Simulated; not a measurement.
This script for the interaction energy of a dimer with the counterpoise correction of H4NP, SMILES NP with the program's Python interface holds a mistake.

`dimer_h4np.py`:
```python
"""Binding of a H4NP dimer at a trial geometry."""

import dft as az

BASIS = "cc-pVDZ"
LEVEL = "mp2"

FIRST = [
    ("N", (0.293, -0.8078, 0.1003)),
    ("P", (-0.5822, 0.7117, -0.0985)),
    ("H", (0.0225, -1.3942, -0.7032)),
    ("H", (0.01, -1.2481, 0.9218)),
    ("H", (0.2061, 1.2698, -1.1554)),
    ("H", (0.0506, 1.4688, 0.935)),
]
SECOND = [
    ("N", (-2.1902, 0.3288, -3.6165)),
    ("P", (-2.7207, -0.9367, -2.5068)),
    ("H", (-1.3688, -0.0549, -4.1072)),
    ("H", (-1.9176, 1.1174, -3.1138)),
    ("H", (-3.3258, -1.8131, -3.4637)),
    ("H", (-3.9543, -0.355, -2.0807)),
]

def energy(atoms, ghosts=()):
    molecule = az.Crystal.molecule()
    for symbol, xyz in atoms:
        molecule = molecule.atom(symbol, xyz)
    calc = (
        molecule.calculation()
        .basis(gaussian=BASIS)
        .correlation(LEVEL)
    )
    deck = calc.input()
    if ghosts:
        deck = deck.set(az.key.basis.gaussian.ghost_atoms, [{"symbol": s, "position_ang": list(xyz)} for s, xyz in ghosts])
    return az.Session.from_dict(deck).execute().report["free_energy_ev"]

# monomers in their own basis and in the basis of the dimer
both = energy(FIRST + SECOND)
alone = energy(FIRST) + energy(SECOND)
ghosted = energy(FIRST, SECOND) + energy(SECOND, FIRST)
print(f"dimer {both:.6f} eV")
print(f"interaction, uncorrected   {23.060548 * (both - alone):8.3f} kcal/mol")
print(f"interaction, counterpoise  {23.060548 * (both - ghosted):8.3f} kcal/mol")
print(f"basis-set superposition    {23.060548 * (alone - ghosted):8.3f} kcal/mol")
```

```console
$ python dimer_h4np.py
Traceback (most recent call last):
  File "dimer_h4np.py", line 40, in <module>
    both = energy(FIRST + SECOND)
  File "dimer_h4np.py", line 37, in energy
    return az.Session.from_dict(deck).execute().report["free_energy_ev"]
           ^^^^^^^^^^^^^^^^^^^^^^^^^^^^^^^^^^
AttributeError: 'dft.Session' object has no attribute 'execute'
```

Why does it end like this?

The fault: a session has to be planned before it's executed. Mended:

```diff
--- before
+++ after
@@ -36,3 +36,3 @@
         deck = deck.set(az.key.basis.gaussian.ghost_atoms, [{"symbol": s, "position_ang": list(xyz)} for s, xyz in ghosts])
-    return az.Session.from_dict(deck).execute().report["free_energy_ev"]
+    return az.Session.from_dict(deck).plan().execute().report["free_energy_ev"]
```

After the fix:

Running `python dimer_h4np.py` prints:
```text
dimer -21649.355481 eV
interaction, uncorrected     -2.611 kcal/mol
interaction, counterpoise    -1.106 kcal/mol
basis-set superposition       1.506 kcal/mol
```

What to keep in mind:
- Total energies depend on the basis set; only differences at equal settings carry meaning.
- The dimer is a generated trial pose of unrelaxed monomers, not a minimum, so the figure is no binding energy, and the basis set is small.
- Hardware and time: 4.3 s on 1 thread of Arm Neoverse V2, with other jobs on the host, peak memory 0.24 GiB.
